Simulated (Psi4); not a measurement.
**CH3O (SMILES C[O]) at U-r2SCAN/4ZaPa-NR (density fitting, sweep point 3)**

Aim: the vertical electron affinity of CH3O at U-r2SCAN/4ZaPa-NR (density fitting, sweep point 3), from 2 runs. 

The calculation is run with Psi4 1.11.

## Step 1: Starting point

The species is CH3O (5 atoms), meant as a doublet with charge 0. As SMILES, `C[O]`. Geometry: relaxed at PBE0-D4/def2-TZVP.

Bond lengths: C1–O2 1.355 Å, C1–H3 1.108 Å, C1–H4 1.100 Å, C1–H5 1.100 Å. Angles: O2–C1–H3 105.3°, O2–C1–H4 113.5°, O2–C1–H5 113.5°, H3–C1–H4 106.2°, H3–C1–H5 106.2°, H4–C1–H5 111.5°.

## Step 2: The energy at U-r2SCAN/4ZaPa-NR (density fitting, sweep point 3)

Contents of job.inp:

```
memory 1600 mb

molecule {
  0 2
  C     -0.000300     0.051900     0.013800
  O      0.981100    -0.843300    -0.254000
  H     -0.948700    -0.508200    -0.108100
  H     -0.041600     0.884500    -0.703800
  H      0.009500     0.415200     1.052100
  symmetry c1
}

set basis 4ZaPa-NR
set reference uks
set puream true
set scf_type df
set dft_radial_points 99
set dft_spherical_points 590
set maxiter 150

energy_value = energy("r2scan")
print_variables()
```

The run is started by

```sh
psi4 -i job.inp -o job.out -n 1
```

job.out:

```text
[...]
  Running in c1 symmetry.
[...]
  Nuclear repulsion =   34.543427878386588
[...]
  Multiplicity = 2
[...]
  Nalpha       = 9
  Nbeta        = 8
[...]
    Number of basis functions: 262
[...]
   @DF-UKS iter   1:  -114.85978039334589   -3.50913e-01   2.40338e-03 DIIS/ADIIS
[...]
   @DF-UKS iter   8:  -115.04480876718780   -1.36134e-07   8.18344e-07 DIIS
[...]
   @S^2 Observed:                7.555332818E-01
[...]
    Orbital Energies [Eh]
    ---------------------
    Alpha Occupied:
       1A    -19.001225     2A    -10.092609     3A     -0.999846
       4A     -0.644138     5A     -0.457613     6A     -0.433300
       7A     -0.408786     8A     -0.304672     9A     -0.255170
    Alpha Virtual:
      10A      0.003248    11A      0.021088    12A      0.021204
      13A      0.039390    14A      0.041658    15A      0.072652
      16A      0.074586    17A      0.090841    18A      0.095349
      19A      0.122923    20A      0.132714    21A      0.137201
      22A      0.144339    23A      0.148047    24A      0.160075
      25A      0.170217    26A      0.233324    27A      0.239787
[...]
  @DF-UKS Final Energy:  -115.04480876718780
   => Energetics <=
    Nuclear Repulsion Energy =             34.5434278783865878
    One-Electron Energy =                -224.6920714546835427
    Two-Electron Energy =                  90.1243268954795838
    DFT Exchange-Correlation Energy =     -15.0204920863704299
    Empirical Dispersion Energy =           0.0000000000000000
    VV10 Nonlocal Energy =                  0.0000000000000000
    Total Energy =                       -115.0448087671878028
[...]
 Multipole Moments:
 ------------------------------------------------------------------------------------
     Multipole            Electronic (a.u.)      Nuclear  (a.u.)        Total (a.u.)
 ------------------------------------------------------------------------------------
 L = 1.  Multiply by 2.5417464519 to convert [e a0] to [Debye]
 Dipole X            :          1.6209698           -2.2499170           -0.6289472
 Dipole Y            :         -1.3750181            1.8340204            0.4590023
 Dipole Z            :         -0.4148168            0.5559239            0.1411072
 Magnitude           :                                                    0.7913084
[...]
```

It took 91 s on 1 thread of Intel Xeon 6975P-C (Granite Rapids), shared host; peak memory 1.4 GiB.

## Step 3: The singlet anion at the same level

Contents of job.inp:

```
memory 1600 MB

molecule system {
  -1 1
  C     -0.000300     0.051900     0.013800
  O      0.981100    -0.843300    -0.254000
  H     -0.948700    -0.508200    -0.108100
  H     -0.041600     0.884500    -0.703800
  H      0.009500     0.415200     1.052100
  symmetry c1
}

set globals {
  basis                4ZaPa-NR
  reference            rks
  puream               true
  scf_type             df
  dft_radial_points    99
  dft_spherical_points 590
}

energy('r2scan')
```

The run is started by

```sh
psi4 -i job.inp -o job.out -n 1
```

job.out:

```text
[...]
  Running in c1 symmetry.
[...]
  Nuclear repulsion =   34.543427878386588
[...]
  Multiplicity = 1
[...]
  Nalpha       = 9
  Nbeta        = 9
[...]
    Number of basis functions: 262
[...]
   @DF-RKS iter   1:  -114.60723966800597   -9.83718e-02   3.81633e-03 ADIIS/DIIS
[...]
   @DF-RKS iter  10:  -115.08817596717110   -1.67779e-07   4.76579e-07 DIIS
[...]
    Orbital Energies [Eh]
    ---------------------
    Doubly Occupied:
       1A    -18.607616     2A     -9.829706     3A     -0.635687
       4A     -0.362026     5A     -0.165114     6A     -0.154155
       7A     -0.079270     8A      0.072067     9A      0.078174
[...]
  @DF-RKS Final Energy:  -115.08817596717110
   => Energetics <=
    Nuclear Repulsion Energy =             34.5434278783865878
    One-Electron Energy =                -229.9622343273600222
    Two-Electron Energy =                  95.6019331051046777
    DFT Exchange-Correlation Energy =     -15.2713026233023346
    Empirical Dispersion Energy =           0.0000000000000000
    VV10 Nonlocal Energy =                  0.0000000000000000
    Total Energy =                       -115.0881759671710967
[...]
 Multipole Moments:
 ------------------------------------------------------------------------------------
     Multipole            Electronic (a.u.)      Nuclear  (a.u.)        Total (a.u.)
 ------------------------------------------------------------------------------------
 L = 1.  Multiply by 2.5417464519 to convert [e a0] to [Debye]
 Dipole X            :          1.7681715           -2.2499170           -0.4817455
 Dipole Y            :         -1.3605767            1.8340204            0.4734437
 Dipole Z            :         -0.4155526            0.5559239            0.1403714
 Magnitude           :                                                    0.6898781
[...]
```

Wall time 65 s (1 thread of Intel Xeon 6975P-C (Granite Rapids), shared host); peak memory 1.4 GiB.

## Step 4: Summary of results

Level: U-r2SCAN/4ZaPa-NR (density fitting, sweep point 3).

| quantity | value |
| --- | --- |
| doublet CH3O: total energy | -115.04481 Eh |
| doublet CH3O: dipole moment | 2.01 D |
| doublet CH3O: HOMO energy (highest over α and β) | -6.41 eV |
| doublet CH3O: LUMO energy (lowest over α and β) | -4.55 eV |
| doublet CH3O: ⟨S²⟩ | 0.756 |
| singlet anion: total energy | -115.08818 Eh |
| singlet anion: HOMO energy | 2.13 eV |
| singlet anion: LUMO energy | 2.67 eV |
| singlet anion: HOMO–LUMO gap (to an unbound level, set by the basis) | 0.54 eV |
| vertical electron affinity (to the singlet anion) | 1.180 eV |

**Reading.** At fixed nuclei the extra electron is bound by 1.18 eV (114 kJ/mol). The basis has no diffuse functions, so the error can be as large as this value. The HOMO (singlet anion) lies at positive energy, 2.13 eV, as semi-local functionals often give for anions; only total energies tell whether the electron is bound.
